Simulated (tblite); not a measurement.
F₄Si, triplet, at the geometry of the source list (a higher spin typed on purpose: for a closed-shell molecule this is an excited state); IPEA1-xTB in tblite.

Here is a job for tblite.
```
$ tblite run mol.xyz --method ipea1 --charge 0 --spin 2 --json tblite.json --no-restart

# file mol.xyz
5

F      1.53530000    -0.16180000     0.26350000
Si     0.00000000    -0.00000000     0.00000000
F     -0.31020000     1.48660000    -0.38270000
F     -0.79490000    -0.38270000     1.29400000
F     -0.43020000    -0.94220000    -1.17480000
```

The log (banner, timings and long lists left out):

```
xTB calculator
 | screened Coulomb repulsion
 | Coulomb electrostatics
 |  * isotropic Klopman-Ohno-Mataga-Nishimoto electrostatics
 |  * onsite third-order electrostatics
 | DFT-D3(BJ) dispersion correction

halogen bonding energy    0.0000000000000E+00 Eh
repulsion energy          6.2438590826827E-02 Eh
dispersion energy        -8.9629075678170E-04 Eh
number of electrons       3.2000000000000E+01 e
integral cutoff           4.0000000000000E+01 bohr

------------------------------------------------------------
  cycle        total energy    energy error   density error
------------------------------------------------------------
      1     -23.12040213885  -2.3181944E+01   6.1485550E-01
      2     -23.36669722570  -2.4629509E-01   4.3334757E-01
      3     -23.38953344998  -2.2836224E-02   2.2633498E-01
      4     -23.45251171311  -6.2978263E-02   6.4339377E-02
      5     -23.46056880514  -8.0570920E-03   4.4267331E-02
      6     -23.45363294978   6.9358554E-03   5.4788099E-02
      7     -23.46427623401  -1.0643284E-02   3.0121014E-02
      8     -23.46739379332  -3.1175593E-03   1.4938484E-03
      9     -23.46738881675   4.9765708E-06   1.8867217E-03
     10     -23.46738604136   2.7753877E-06   1.8962933E-03
     11     -23.46740009273  -1.4051365E-05   2.3046508E-04
     12     -23.46740030314  -2.1040759E-07   8.0678710E-06
------------------------------------------------------------

electronic energy        -2.3528942603207E+01 Eh
total energy             -2.3467400303137E+01 Eh

Post processing:
 | Mayer-Wiberg bond orders

[Info] JSON dump of results written to 'tblite.json'
```
